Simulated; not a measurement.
Born–Oppenheimer molecular dynamics of BH$_{8}$NSi (11 atoms, charge 0, multiplicity 1). It starts at the highest image of a converged band. Of that band: Neighbouring images differ by up to 1.4 eV, so the band resolves the path poorly. A vibrational analysis at the climbing image gives one clearly imaginary mode, 1229i cm⁻¹: a first-order saddle point.

The calculation used an electronic-structure code, RKS PBE-D4/6-31G*.

```json
{
 "ensemble": "NVE (velocity Verlet)",
 "time step": "0.5 fs",
 "steps asked": "200",
 "starting velocities drawn for": "300 K",
 "seed": "10240"
}
```

Frames 5 fs apart, positions in Å, forces in eV/Å.

Velocities at 20 fs (Å/ps):

```
B 8.26 -17.81 -3.13
H -49.02 48.45 10.39
H -23.85 -7.74 10.94
H -26.72 17.52 1.61
N 4.78 6.34 1.76
H 7.96 1.98 7.83
Si -0.64 -1.02 -1.61
H 25.19 -2.78 -2.29
H 0.05 4.52 1.01
H -23.83 -2.54 6.36
H -46.87 72.03 18.17
```

```xyz
11
Properties=species:S:1:pos:R:3:forces:R:3 time_fs=20 energy_less_start_eV=-0.749 T=944
B 0.159 -0.351 0.272 0.12 0.28 -0.37
H -1.279 0.728 0.871 -0.41 0.14 0.24
H 0.839 0.404 0.945 0.24 -0.08 -0.40
H -0.275 0.012 -0.836 0.34 -0.45 0.62
N 0.056 -1.676 0.809 0.04 -0.17 -0.24
H -0.512 -2.394 0.367 -0.16 0.04 -0.36
Si 1.222 -2.341 1.924 0.23 -1.11 -0.47
H 0.992 -3.861 1.928 0.04 0.53 -0.01
H 2.615 -2.106 1.448 0.17 0.07 0.02
H 1.115 -1.887 3.305 -0.14 0.39 0.74
H -1.267 0.045 1.202 -0.48 0.35 0.21
11
Properties=species:S:1:pos:R:3:forces:R:3 time_fs=25 energy_less_start_eV=-0.905 T=1078
B 0.199 -0.425 0.249 -0.16 2.90 -0.39
H -1.568 1.032 0.924 -0.20 -0.30 0.38
H 0.768 0.367 0.957 0.62 0.17 -0.28
H -0.354 0.021 -0.740 0.19 -0.58 -0.02
N 0.077 -1.653 0.816 -0.89 -2.81 -0.23
H -0.493 -2.378 0.363 -0.03 0.18 -0.18
Si 1.221 -2.349 1.917 0.84 0.19 1.42
H 1.110 -3.831 1.911 -0.26 -0.25 -0.09
H 2.628 -2.072 1.462 -0.08 0.12 0.17
H 0.991 -1.874 3.368 0.19 -0.14 -0.67
H -1.549 0.392 1.342 -0.22 0.52 -0.13
11
Properties=species:S:1:pos:R:3:forces:R:3 time_fs=30 energy_less_start_eV=-1.084 T=1232
B 0.238 -0.444 0.222 0.01 1.86 1.09
H -1.908 1.341 1.020 -0.06 0.52 -0.41
H 0.835 0.365 0.896 0.49 0.08 -0.36
H -0.412 -0.083 -0.677 -0.37 0.06 -1.02
N 0.086 -1.671 0.818 -0.61 -1.58 -0.76
H -0.494 -2.338 0.309 -0.18 -0.22 -0.04
Si 1.227 -2.357 1.920 0.77 -0.03 1.04
H 1.173 -3.844 1.877 -0.22 -0.23 -0.03
H 2.629 -2.010 1.514 -0.03 0.11 0.16
H 0.904 -1.881 3.317 0.22 -0.10 -0.14
H -1.885 0.788 1.500 -0.01 -0.48 0.46
11
Properties=species:S:1:pos:R:3:forces:R:3 time_fs=35 energy_less_start_eV=-1.155 T=1293
B 0.272 -0.423 0.211 -1.45 -0.36 -0.35
H -2.261 1.675 1.110 0.01 -0.22 0.25
H 1.012 0.379 0.752 -0.04 -0.17 -0.31
H -0.500 -0.189 -0.777 1.01 0.06 0.91
N 0.084 -1.716 0.806 0.00 0.92 -1.40
H -0.523 -2.331 0.255 0.07 -0.06 0.30
Si 1.239 -2.366 1.931 0.34 -1.06 -0.25
H 1.185 -3.895 1.837 0.01 0.49 0.11
H 2.624 -1.923 1.601 0.10 0.03 0.03
H 0.860 -1.906 3.255 -0.04 0.14 0.94
H -2.230 1.173 1.681 -0.01 0.22 -0.25
11
Properties=species:S:1:pos:R:3:forces:R:3 time_fs=40 energy_less_start_eV=-1.111 T=1255
B 0.281 -0.409 0.199 0.21 -2.02 0.62
H -2.613 1.992 1.213 0.02 -0.22 0.32
H 1.179 0.353 0.542 -0.49 -0.34 0.14
H -0.410 -0.267 -0.737 -0.50 0.74 -0.69
N 0.083 -1.746 0.774 1.14 1.99 -0.41
H -0.550 -2.351 0.255 -0.10 -0.11 0.15
Si 1.253 -2.382 1.942 -0.54 0.54 0.64
H 1.198 -3.863 1.822 0.14 -0.26 0.11
H 2.633 -1.830 1.697 -0.15 -0.16 -0.05
H 0.824 -1.918 3.349 0.28 -0.36 -0.50
H -2.576 1.575 1.850 -0.01 0.21 -0.32
11
Properties=species:S:1:pos:R:3:forces:R:3 time_fs=45 energy_less_start_eV=-1.130 T=1271
B 0.288 -0.435 0.192 -0.33 -1.24 -1.48
H -2.963 2.298 1.337 -0.03 0.28 -0.61
H 1.253 0.259 0.371 -0.03 0.04 0.72
H -0.391 -0.194 -0.792 -0.17 0.28 0.38
N 0.100 -1.746 0.734 1.09 0.56 0.52
H -0.586 -2.380 0.304 0.09 0.32 0.24
Si 1.263 -2.395 1.958 -0.80 0.67 0.08
H 1.242 -3.875 1.830 0.15 -0.24 0.01
H 2.615 -1.772 1.779 -0.04 -0.17 -0.19
H 0.840 -2.001 3.365 0.03 -0.21 -0.27
H -2.923 1.985 1.997 0.04 -0.29 0.61
11
Properties=species:S:1:pos:R:3:forces:R:3 time_fs=50 energy_less_start_eV=-1.147 T=1286
B 0.293 -0.484 0.158 0.11 1.52 -2.23
H -3.313 2.613 1.438 0.03 -0.14 0.43
H 1.301 0.161 0.354 -0.17 -0.01 0.47
H -0.427 -0.058 -0.790 0.24 -0.45 0.98
N 0.135 -1.737 0.703 0.65 -1.44 1.49
H -0.617 -2.355 0.399 -0.19 0.07 0.01
Si 1.267 -2.402 1.973 -0.40 -0.38 -1.20
H 1.319 -3.928 1.840 0.04 0.53 -0.08
H 2.591 -1.750 1.819 0.18 -0.03 -0.20
H 0.855 -2.127 3.341 -0.45 0.19 0.76
H -3.267 2.384 2.166 -0.03 0.13 -0.43
11
Properties=species:S:1:pos:R:3:forces:R:3 time_fs=55 energy_less_start_eV=-1.200 T=1332
B 0.303 -0.509 0.083 1.83 0.55 1.16
H -3.661 2.916 1.564 0.02 -0.04 0.26
H 1.315 0.068 0.439 -0.11 0.19 -0.30
H -0.452 0.009 -0.619 -1.05 0.24 -0.92
N 0.180 -1.750 0.695 -0.51 -1.38 0.76
H -0.671 -2.301 0.505 0.21 0.07 0.05
Si 1.267 -2.412 1.981 -0.25 0.43 0.05
H 1.407 -3.888 1.831 -0.02 -0.16 -0.17
H 2.597 -1.738 1.815 -0.11 -0.04 0.02
H 0.787 -2.220 3.431 0.02 0.10 -0.64
H -3.613 2.795 2.311 -0.02 0.04 -0.26
11
Properties=species:S:1:pos:R:3:forces:R:3 time_fs=60 energy_less_start_eV=-1.054 T=1207
B 0.341 -0.518 0.024 -0.80 -0.06 1.44
H -4.008 3.221 1.706 -0.04 0.01 -0.64
H 1.316 0.026 0.460 0.38 0.55 -0.71
H -0.618 0.066 -0.567 1.04 -0.89 0.23
N 0.218 -1.784 0.699 -0.72 0.53 -0.41
H -0.695 -2.241 0.616 0.00 -0.21 -0.14
Si 1.266 -2.418 1.987 0.13 0.11 -0.04
H 1.491 -3.874 1.785 -0.05 -0.28 -0.06
H 2.583 -1.733 1.813 -0.06 0.09 0.17
H 0.714 -2.284 3.407 0.08 0.16 -0.47
H -3.960 3.204 2.438 0.04 -0.01 0.64
11
Properties=species:S:1:pos:R:3:forces:R:3 time_fs=65 energy_less_start_eV=-1.101 T=1247
B 0.370 -0.529 -0.001 0.11 -0.97 2.18
H -4.355 3.524 1.827 0.04 0.06 0.54
H 1.379 0.090 0.317 -0.19 -0.14 -0.68
H -0.609 -0.041 -0.505 0.14 -0.14 -0.43
N 0.244 -1.810 0.698 -0.65 1.39 -0.70
H -0.702 -2.218 0.695 0.17 -0.02 -0.29
Si 1.265 -2.424 1.992 0.83 -0.88 -1.32
H 1.561 -3.906 1.728 -0.16 0.42 0.21
H 2.558 -1.707 1.850 0.11 0.18 0.23
H 0.644 -2.313 3.301 -0.35 0.17 0.81
H -4.306 3.613 2.587 -0.04 -0.06 -0.54
11
Properties=species:S:1:pos:R:3:forces:R:3 time_fs=70 energy_less_start_eV=-1.240 T=1366
B 0.401 -0.559 0.018 0.05 -0.37 0.33
H -4.701 3.828 1.978 0.01 0.03 0.13
H 1.412 0.130 0.029 -0.18 -0.50 0.15
H -0.575 -0.184 -0.543 -0.34 0.28 -0.42
N 0.259 -1.815 0.687 0.16 0.75 0.19
H -0.685 -2.207 0.706 -0.10 0.02 -0.32
Si 1.271 -2.436 1.989 0.22 0.13 0.10
H 1.597 -3.868 1.716 -0.02 -0.18 0.16
H 2.549 -1.646 1.940 -0.15 -0.04 0.18
H 0.523 -2.307 3.321 0.35 -0.08 -0.38
H -4.653 4.022 2.706 -0.01 -0.03 -0.13
11
Properties=species:S:1:pos:R:3:forces:R:3 time_fs=75 energy_less_start_eV=-1.039 T=1194
B 0.430 -0.596 0.042 -1.49 1.28 -2.87
H -5.045 4.139 2.139 -0.03 -0.23 -0.54
H 1.410 0.061 -0.229 0.24 -0.25 0.82
H -0.592 -0.271 -0.655 0.85 -0.04 0.78
N 0.276 -1.808 0.679 0.09 -0.83 1.16
H -0.674 -2.191 0.647 0.09 0.02 -0.07
Si 1.278 -2.448 1.985 -0.13 0.46 0.53
H 1.629 -3.865 1.740 0.09 -0.35 0.03
H 2.510 -1.592 2.070 -0.10 -0.12 -0.02
H 0.469 -2.317 3.281 0.36 -0.18 -0.36
H -5.002 4.424 2.815 0.03 0.23 0.54
```

Of the whole run (100 fs, mean temperature of the second half 1259 K): The conserved energy stayed within 0.11 meV per atom of its start (net change 0.047 meV per atom), so the integration is sound. The kinetic energy rose, since the run started high on the potential surface and went downhill. It ends in pieces (BH6NSi + H2), so much of that is their flight and rotation, not heat. A run of 0.1 ps of so small a system gives no equilibrium averages. The orbitals stay closed-shell, which can raise the energy where a bond breaks towards radicals; this wasn't checked here.

Run time: 5 min on 1 thread of Arm Neoverse V2, on a shared host, peak memory 0.12 GiB.
